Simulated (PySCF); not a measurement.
dihydrogen (H2), singlet, at the geometry of the source list.

Input for PySCF:
```python
from pyscf import gto, scf, dft

mol = gto.Mole()
mol.atom = '''
    H     0.00000000    0.00000000    0.36858300
    H     0.00000000    0.00000000   -0.36858300
'''
mol.basis = 'def2-svp'
mol.verbose = 4
mol.build()

mf = dft.RKS(mol)
mf.xc = 'mn12l'
mf.kernel()
```

Question: Estimate the number of basis functions that MN12L/def2-SVP (PySCF) returns for this input.

Answer: 10

Question: Give the HOMO-LUMO gap at the level MN12L/def2-SVP.

Answer: 12.82 eV. The LUMO lies above zero, so it is unbound, and the gap depends strongly on the basis: diffuse functions would lower it.

Question: What is the computed HOMO energy (MN12L/def2-SVP)?

Answer: -10.75 eV
